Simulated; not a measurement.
**AlClO: energy of protonation at one site, by script**

Wanted for AlClO: the energy of protonation at one site. SMILES: [O]=[Al][Cl].

All numbers are computed with the Python package of the program. Level of theory: MP2/cc-pVDZ.

**1. The system**

Bond lengths: O1–Al2 1.566 Å, Al2–Cl3 2.014 Å. Angles: O1–Al2–Cl3 180.0°.

The script holds or builds the structure itself.

**2. The code**

File pa_alclo.py:

```python
"""Adding a proton to AlClO."""

import dft as az
from ase import Atoms
import numpy as np


def main() -> None:
    atoms = Atoms(["O", "Al", "Cl"], positions=[
        (0.10747, 1.69426, 0.24596),
        (0.00934, 0.14722, 0.02138),
        (-0.11682, -1.84149, -0.26733),
    ])
    system = az.Crystal.molecule_from_ase(atoms)

    model = (
        system.calculation()
        .basis(gaussian="cc-pVDZ")
        .correlation("MP2")
    )
    symbols = [site.symbol for site in system.cartesian_sites]
    start = np.array([site.position_ang for site in system.cartesian_sites], dtype=float)
    report = model.relax(force_tolerance=0.01, max_steps=100).run(threads=1).report
    end = np.array(report["positions_ang"])

    # put the proton on the side away from the neighbours, slightly off axis
    away = sum((end[0] - end[j]) / np.linalg.norm(end[0] - end[j]) for j in [1]) + np.array([0.15, 0.1, -0.2])
    proton = end[0] + 1.0 * away / np.linalg.norm(away)
    acid = az.Crystal.molecule()
    for symbol, place in zip(symbols, end):
        acid = acid.atom(symbol, place.tolist())
    acid = acid.atom("H", proton.tolist())
    protonated = (
        acid.calculation()
        .basis(gaussian="cc-pVDZ")
        .correlation("MP2")
        .charge(1)
        .relax(force_tolerance=0.01, max_steps=80)
    )
    after = protonated.run(threads=1).report
    xyz = np.array(after["positions_ang"])
    reach = np.linalg.norm(xyz[:-1] - xyz[-1], axis=1)
    print(f"base {report['free_energy_ev']:.5f} eV, protonated {after['free_energy_ev']:.5f} eV")
    print(f"the proton ends {reach.min():.3f} A from {symbols[reach.argmin()]}{reach.argmin()}")
    print(f"electronic proton affinity {96.485332 * (report['free_energy_ev'] - after['free_energy_ev']):.1f} kJ/mol")


if __name__ == "__main__":
    main()
```

**3. What the engine is handed**

The engine receives this input (first run):

```yaml
crystal:
  periodic: [false, false, false]
  atoms:
    - { symbol: O, position_ang: [0.10747, 1.69426, 0.24596] }
    - { symbol: Al, position_ang: [0.00934, 0.14722, 0.02138] }
    - { symbol: Cl, position_ang: [-0.11682, -1.84149, -0.26733] }
basis:
  gaussian:
    orbitals: cc-pVDZ
correlation:
  method: mp2
relax:
  f_tol: 0.01
  max_steps: 100
```

**4. Launch**

The run is started by

```console
> python pa_alclo.py
```

Log:

```text
base -21135.32386 eV, protonated -21144.87380 eV
the proton ends 0.968 A from O0
electronic proton affinity 921.4 kJ/mol
```

Run time: 22 s. Hardware: 1 thread of Arm Neoverse V1, shared host; peak memory 0.19 GiB.

**5. What changed from run to run**

The engine's inputs for the other runs:

Run 2, against run 1:

```diff
@@ -4,3 +4,4 @@
-    - { symbol: O, position_ang: [0.10747, 1.69426, 0.24596] }
-    - { symbol: Al, position_ang: [0.00934, 0.14722, 0.02138] }
-    - { symbol: Cl, position_ang: [-0.11682, -1.84149, -0.26733] }
+    - { symbol: O, position_ang: [0.11264074391436334, 1.7757411099585003, 0.25779063721336987] }
+    - { symbol: Al, position_ang: [0.009452266186164357, 0.14904393715503148, 0.021641505701789285] }
+    - { symbol: Cl, position_ang: [-0.1221030101005277, -1.924795047113532, -0.2794221429151592] }
+    - { symbol: H, position_ang: [0.30426828007672946, 2.755881869050522, 0.20677123158318764] }
@@ -9,0 +11 @@
+total_charge: 1.0
@@ -14 +16 @@
-  max_steps: 100
+  max_steps: 80
```

**6. What the script built**

Run 2 starts from these 4 atoms:

```xyz
4

O     0.113    1.776    0.258
Al    0.009    0.149    0.022
Cl   -0.122   -1.925   -0.279
H     0.304    2.756    0.207
```

**7. What each run gave**

From the records of these 2 runs:

```tsv
run	system	relax.max_steps	energy (eV)	SCF cycles in all	CPU time (s)
1	AlClO	100	-21135.3239	91	5.9
2	AlClHO, charge +1	80	-21144.8738	147	14
```

Totals carry meaning only in balanced differences at one level of theory.

**8. The relaxation of run 1, step by step**

The steps of the relaxation:

```csv
step,energy from step 1 (eV),largest force component (eV/Å)
1,0.0000,3.7643
2,-0.1829,1.8869
3,-0.1910,1.6349
4,-0.2186,0.0567
5,-0.2186,0.0023
```

Step 1 is the start.

Before: Bond lengths: O1–Al2 1.566 Å, Al2–Cl3 2.014 Å. Angles: O1–Al2–Cl3 180.0°.

After: Bond lengths: O1–Al2 1.647 Å, Al2–Cl3 2.100 Å. Angles: O1–Al2–Cl3 180.0°.

**9. Path of the relaxation of run 2**

Relaxation path:

```
step  E - E(step 1) (eV)  largest force component (eV/Å)
   1              0.0000                          1.7621
   2             -0.0876                          0.4406
   3             -0.0914                          0.1319
   4             -0.0960                          0.2207
   5             -0.0966                          0.0727
   6             -0.0996                          0.1076
   7             -0.1003                          0.3283
   8             -0.1095                          0.0355
   9             -0.1097                          0.0333
  10             -0.1098                          0.0079
```

Step 1 is the start.

Before: Bond lengths: O1–Al2 1.647 Å, Al2–Cl3 2.100 Å, O1–H4 1.000 Å. Angles: O1–Al2–Cl3 180.0°, Al2–O1–H4 166.6°.

After: Bond lengths: O1–Al2 1.657 Å, Al2–Cl3 2.032 Å, O1–H4 0.968 Å. Angles: O1–Al2–Cl3 173.0°, Al2–O1–H4 139.8°.

**10. Outcome**

| quantity | value |
| --- | --- |
| electronic proton affinity | 921.4 kJ/mol |
| runs compared | 2 |
| moves of the relaxation of run 1 | 4 |
| energy gained in run 1 | 0.219 eV |
| last largest force component of run 1 | 0.0023 eV/Å |
| moves of the relaxation of run 2 | 9 |
| energy gained in run 2 | 0.110 eV |
| last largest force component of run 2 | 0.0079 eV/Å |

Run 1: After 4 moves the largest shift is 0.084 Å. Run 2: After 9 moves the largest shift is 0.185 Å, of atom 4 (H). The proton is put on one chosen atom, which needn't be the most basic site, so the molecule's proton affinity can be higher; the ends are stationary points, not checked by frequencies, and zero-point and thermal terms count only where printed.
